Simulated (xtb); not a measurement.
xtb input (GFN1-xTB):

```bash
xtb mol.xyz --gfn 1 --opt tight --chrg 0 --uhf 0
```
mol.xyz:
```
9

C      1.17178753    -0.40786818     0.00814112
C      0.00377973     0.55379578    -0.00922938
O     -1.19926796    -0.21360277     0.00218953
H     -1.95146033     0.38657997    -0.00867812
H      0.04636729     1.21437980     0.86589957
H      0.04839412     1.18483951    -0.90579449
H      2.11638052     0.13933088     0.00009803
H      1.13951779    -1.03119502     0.90289190
H      1.14154074    -1.06067865    -0.86540354
```

End of the output:

```
     2   6 C        3   8 O                                       1.4153010
     3   8 O        4   1 H                                       0.9645164 (min)
     2   6 C        5   1 H                                       1.1034510
     2   6 C        6   1 H                                       1.1034510
     1   6 C        7   1 H                                       1.0894754
     1   6 C        8   1 H                                       1.0896743
     1   6 C        9   1 H                                       1.0896743

 * 4 distinct bonds (by element types)

   Z      Z             #   av. dist./Å        max./Å        min./Å
   1 H    6 C           5     1.0951452     1.1034510     1.0894754
   6 C    6 C           1     1.5229389     1.5229389     1.5229389
   1 H    8 O           1     0.9645164     0.9645164     0.9645164
   6 C    8 O           1     1.4153010     1.4153010     1.4153010

optimized geometry written to: xtbopt.xyz

           -------------------------------------------------
          | TOTAL ENERGY              -12.161035542328 Eh   |
          | GRADIENT NORM               0.000090941717 Eh/α |
          | HOMO-LUMO GAP               8.846514411477 eV   |
           -------------------------------------------------

------------------------------------------------------------------------
------------------------------------------------------------------------
Note: The following floating-point exceptions are signalling: IEEE_DENORMAL
normal termination of xtb
 total:
 SCF:
 ANC optimizer:
```
